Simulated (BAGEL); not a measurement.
**One shape, several levels: C3H2O (SMILES O=c1cc1)**

Wanted: a comparison of 4 runs (B3LYP/6-31G*, B3LYP/def2-SVPD, PBE0/def2-SVPD, RI-MP2/def2-SVPD) of C3H2O. 

The calculation is run with BAGEL 1.2.2.

3 further runs of the same task are left out: 3 set aside as unsound or not needed.

**1. Starting point**

C3H2O has 6 atoms, charge 0, and is taken as a singlet. SMILES: `O=c1cc1`. Geometry: relaxed at PBE0-D4/def2-TZVP.

Bond lengths: O1–C2 1.196 Å, C2–C3 1.424 Å, C2–C4 1.424 Å, C3–C4 1.339 Å, C3–H5 1.083 Å, C4–H6 1.083 Å. Angles: O1–C2–C3 152.0°, O1–C2–C4 152.0°, C3–C2–C4 56.1°, C2–C3–C4 62.0°, C2–C4–C3 62.0°, C2–C3–H5 154.0°, C4–C3–H5 144.1°, C2–C4–H6 154.0°, C3–C4–H6 144.1°.

**2. A single-point energy at B3LYP/6-31G(d) (density fitting with cc-pvqz-jkfit, spherical functions) (run 1)**

Input file job.json:

```json
{ "bagel" : [

{
  "title" : "molecule",
  "basis" : "6-31gs.json",
  "df_basis" : "cc-pvqz-jkfit",
  "angstrom" : "true",
  "geometry" : [
    { "atom" : "O", "xyz" : [      -0.019410,      -1.860760,       0.851810 ] },
    { "atom" : "C", "xyz" : [      -0.008060,      -0.772930,       0.353820 ] },
    { "atom" : "C", "xyz" : [       0.589100,       0.229390,      -0.462270 ] },
    { "atom" : "C", "xyz" : [      -0.581400,       0.509900,       0.123850 ] },
    { "atom" : "H", "xyz" : [       1.361720,       0.623210,      -1.110520 ] },
    { "atom" : "H", "xyz" : [      -1.341940,       1.271190,       0.243330 ] }
  ]
},

{
  "title" : "ks",
  "xc_func" : "b3lyp"
},

{
  "title" : "print",
  "file" : "orbitals.molden",
  "orbitals" : "true"
}

]}
```

The basis set 6-31G* is read from a file made from the Basis Set Exchange's data (not shown).

Command:

```console
$ BAGEL_NUM_THREADS=1 BAGEL job.json > job.out
```

Log:

```text
* using 1 threads per process

  ===============================================================
  ===============================================================

  *** Geometry ***

  { "atom" : "O", "xyz" : [     -0.036680,     -3.516327,      1.609688 ] },
  { "atom" : "C", "xyz" : [     -0.015231,     -1.460626,      0.668623 ] },
  { "atom" : "C", "xyz" : [      1.113238,      0.433484,     -0.873564 ] },
  { "atom" : "C", "xyz" : [     -1.098687,      0.963571,      0.234043 ] },
  { "atom" : "H", "xyz" : [      2.573278,      1.177696,     -2.098579 ] },
  { "atom" : "H", "xyz" : [     -2.535899,      2.402201,      0.459827 ] },

  Number of auxiliary basis functions:      526

  Since a DF basis is specified, we compute 2- and 3-index integrals:
    o Being stored without compression. Storage requirement is 0.015 GB

  Number of basis functions:       60
  Number of electrons      :       28

    * METHOD: MOLECULE                             0.25

  *** Kohn-Sham DFT ***

    * Removing 10167 points whose weight is below 1.00e-10
    * Grid points: 79269

  === Nuclear Repulsion ===
    96.0394629520

       - DIIS with orbital gradients will be used.

  === KS iteration (b3lyp / 6-31gs.json) ===
      0       -163.44528935          0.16655524           0.24
      1       -152.86158640          0.21073942           0.18
      2       -143.79184131          0.22702264           0.21
      3       -189.13354233          0.09113562           0.20
      4       -190.01822301          0.04860479           0.18
      5       -190.58417510          0.01599188           0.19
      6       -190.50582390          0.02177732           0.20
      7       -190.62708779          0.00670424           0.22
      8       -190.63760735          0.00094839           0.21
      9       -190.63782959          0.00014026           0.19
     10       -190.63783301          0.00002457           0.19
     11       -190.63783316          0.00000465           0.18
     12       -190.63783317          0.00000079           0.20
     13       -190.63783317          0.00000101           0.22
     14       -190.63783317          0.00000005           0.20
     15       -190.63783317          0.00000003           0.19
     16       -190.63783317          0.00000001           0.19
    * SCF iteration converged.

    * Permanent dipole moment:
           (   -0.014815,    -1.418960,     0.649565) a.u.

    * METHOD: KS                                   3.80

    * METHOD: PRINT                                0.01

  ===============================================================
```

It took 4.5 s on 1 thread of Arm Neoverse V1, shared host; peak memory 0.24 GiB.

**3. The energy at B3LYP/def2-SVPD (density fitting with cc-pvqz-jkfit) (run 2)**

Input file input.json:

```json
{ "bagel" : [

{
  "title" : "molecule",
  "basis" : "def2-svpd.json",
  "df_basis" : "cc-pvqz-jkfit",
  "angstrom" : true,
  "geometry" : [
    { "atom" : "O", "xyz" : [   -0.019410,   -1.860760,    0.851810 ] },
    { "atom" : "C", "xyz" : [   -0.008060,   -0.772930,    0.353820 ] },
    { "atom" : "C", "xyz" : [    0.589100,    0.229390,   -0.462270 ] },
    { "atom" : "C", "xyz" : [   -0.581400,    0.509900,    0.123850 ] },
    { "atom" : "H", "xyz" : [    1.361720,    0.623210,   -1.110520 ] },
    { "atom" : "H", "xyz" : [   -1.341940,    1.271190,    0.243330 ] }
  ]
},
{
  "title" : "ks",
  "xc_func" : "b3lyp"
},
{
  "title" : "print",
  "file" : "orbitals.molden",
  "orbitals" : true
}

]}
```

The basis set def2-SVPD is read from a file made from the Basis Set Exchange's data (not shown).

Command:

```console
$ BAGEL_NUM_THREADS=1 BAGEL input.json > input.out
```

Log:

```text
* using 1 threads per process

  ===============================================================
  ===============================================================

  *** Geometry ***

  { "atom" : "O", "xyz" : [     -0.036680,     -3.516327,      1.609688 ] },
  { "atom" : "C", "xyz" : [     -0.015231,     -1.460626,      0.668623 ] },
  { "atom" : "C", "xyz" : [      1.113238,      0.433484,     -0.873564 ] },
  { "atom" : "C", "xyz" : [     -1.098687,      0.963571,      0.234043 ] },
  { "atom" : "H", "xyz" : [      2.573278,      1.177696,     -2.098579 ] },
  { "atom" : "H", "xyz" : [     -2.535899,      2.402201,      0.459827 ] },

  Number of auxiliary basis functions:      526

  Since a DF basis is specified, we compute 2- and 3-index integrals:
    o Being stored without compression. Storage requirement is 0.041 GB

  Number of basis functions:       99
  Number of electrons      :       28

    * METHOD: MOLECULE                             0.31

  *** Kohn-Sham DFT ***

    * Removing 10167 points whose weight is below 1.00e-10
    * Grid points: 79269

  === Nuclear Repulsion ===
    96.0394629520

       - DIIS with orbital gradients will be used.

  === KS iteration (b3lyp / def2-svpd.json) ===
      0       -161.60200395          0.12116820           0.30
      1       -152.59031781          0.16305651           0.34
      2       -142.93407554          0.18492003           0.33
      3       -187.98545820          0.07769793           0.31
      4       -190.12518204          0.02983208           0.31
      5       -189.90507669          0.03802513           0.31
      6       -190.51189718          0.00322411           0.33
      7       -190.51430138          0.00187777           0.31
      8       -190.51575994          0.00023629           0.32
      9       -190.51578328          0.00004896           0.29
     10       -190.51578418          0.00000920           0.29
     11       -190.51578419          0.00000803           0.32
     12       -190.51578421          0.00000123           0.32
     13       -190.51578421          0.00000127           0.33
     14       -190.51578421          0.00000011           0.30
     15       -190.51578421          0.00000006           0.31
     16       -190.51578421          0.00000001           0.31
     17       -190.51578421          0.00000000           0.33
    * SCF iteration converged.

    * Permanent dipole moment:
           (   -0.016275,    -1.558952,     0.713649) a.u.

    * METHOD: KS                                   6.08

    * METHOD: PRINT                                0.03

  ===============================================================
```

Run time: 6.6 s. Hardware: 1 thread of Arm Neoverse V1, shared host; peak memory 0.38 GiB.

Run 3 isn't shown in full; the table further down has it.

**4. The energy at RI-MP2/def2-SVPD (density fitting with cc-pvqz-jkfit) (run 4)**

Input file mp2.json:

```json
{ "bagel": [

{
  "title": "molecule",
  "basis": "def2-svpd.json",
  "df_basis": "cc-pvqz-jkfit",
  "angstrom": true,
  "geometry": [
    { "atom": "O", "xyz": [      -0.019410,      -1.860760,       0.851810 ] },
    { "atom": "C", "xyz": [      -0.008060,      -0.772930,       0.353820 ] },
    { "atom": "C", "xyz": [       0.589100,       0.229390,      -0.462270 ] },
    { "atom": "C", "xyz": [      -0.581400,       0.509900,       0.123850 ] },
    { "atom": "H", "xyz": [       1.361720,       0.623210,      -1.110520 ] },
    { "atom": "H", "xyz": [      -1.341940,       1.271190,       0.243330 ] }
  ]
},

{
  "title": "hf"
},

{
  "title": "mp2",
  "ncore": 4
}

]}
```

The basis set def2-SVPD is read from a file made from the Basis Set Exchange's data (not shown).

Command:

```console
$ BAGEL_NUM_THREADS=1 BAGEL mp2.json > mp2.out
```

Log:

```text
* using 1 threads per process

  ===============================================================
  ===============================================================

  *** Geometry ***

  { "atom" : "O", "xyz" : [     -0.036680,     -3.516327,      1.609688 ] },
  { "atom" : "C", "xyz" : [     -0.015231,     -1.460626,      0.668623 ] },
  { "atom" : "C", "xyz" : [      1.113238,      0.433484,     -0.873564 ] },
  { "atom" : "C", "xyz" : [     -1.098687,      0.963571,      0.234043 ] },
  { "atom" : "H", "xyz" : [      2.573278,      1.177696,     -2.098579 ] },
  { "atom" : "H", "xyz" : [     -2.535899,      2.402201,      0.459827 ] },

  Number of auxiliary basis functions:      526

  Since a DF basis is specified, we compute 2- and 3-index integrals:
    o Being stored without compression. Storage requirement is 0.041 GB

  Number of basis functions:       99
  Number of electrons      :       28

    * METHOD: MOLECULE                             0.30

  *** RHF ***

  === Nuclear Repulsion ===
    96.0394629520

      * DIIS with orbital gradients will be used.

  === RHF iteration (def2-svpd.json) ===
      0       -189.20123700          0.01798170           0.07
      1       -189.30426699          0.01456035           0.12
      2       -189.39596909          0.00211708           0.09
      3       -189.39823766          0.00064404           0.09
      4       -189.39847160          0.00014567           0.06
      5       -189.39850627          0.00005975           0.07
      6       -189.39851182          0.00002459           0.07
      7       -189.39851258          0.00000673           0.07
      8       -189.39851263          0.00000244           0.07
      9       -189.39851263          0.00000065           0.06
     10       -189.39851263          0.00000018           0.07
     11       -189.39851263          0.00000005           0.07
     12       -189.39851263          0.00000002           0.07
     13       -189.39851263          0.00000001           0.06
    * SCF iteration converged.

    * Permanent dipole moment:
           (   -0.018618,    -1.783674,     0.816522) a.u.

    * METHOD: HF                                   1.26

  *** RHF ***

  === Nuclear Repulsion ===
    96.0394629520

      * DIIS with orbital gradients will be used.

  === RHF iteration (def2-svpd.json) ===
      0       -189.39851263          0.00000000           0.07
    * SCF iteration converged.

    * Permanent dipole moment:
           (   -0.018618,    -1.783674,     0.816522) a.u.

  === DF-MP2 calculation ===

    * freezing 4 orbitals
    * 3-index integral transformation done
    * assembly done

      MP2 correlation energy:   -0.5735041811      0.06

      MP2 total energy:       -189.9720168112

    * METHOD: MP2                                  0.21

  ===============================================================
```

Run time: 1.9 s. Hardware: 1 thread of Arm Neoverse V1, shared host.

**5. All runs side by side**

| run | level | frozen core orbitals | energy (Eh) | dipole moment (D) | HOMO energy (eV) | LUMO energy (eV) | wall time |
| --- | --- | --- | --- | --- | --- | --- | --- |
| 1 | B3LYP/6-31G* (density fitting with cc-pvqz-jkfit, spherical functions) | – | -190.637833 | 3.97 | -6.43 | -0.95 | 4.5 s |
| 2 | B3LYP/def2-SVPD (density fitting with cc-pvqz-jkfit) | – | -190.515784 | 4.36 | -6.87 | -1.52 | 6.6 s |
| 3 | PBE0/def2-SVPD (density fitting with cc-pvqz-jkfit) | – | -190.298658 | 4.36 | -7.11 | -1.27 | 6.6 s |
| 4 | RI-MP2/def2-SVPD (density fitting with cc-pvqz-jkfit) | 4 | -189.972017 | – | – | – | 1.9 s |

**6. Outcome**

```
                                          quantity          value
                               run 4: total energy  -189.97202 Eh
run 4: correlation energy (4 core orbitals frozen)     -573.5 mEh
```

In words: Over runs 1, 2, 3 the dipole moment (its size) runs from 3.97 D (B3LYP/6-31G*) to 4.36 D (PBE0/def2-SVPD). The two ends differ in method and basis. Over runs 1, 2, 3 the HOMO–LUMO gap runs from 5.35 eV (B3LYP/def2-SVPD) to 5.84 eV (PBE0/def2-SVPD). Totals of different functionals can't be ranked against each other. All runs together took 20 s, the longest 6.6 s.
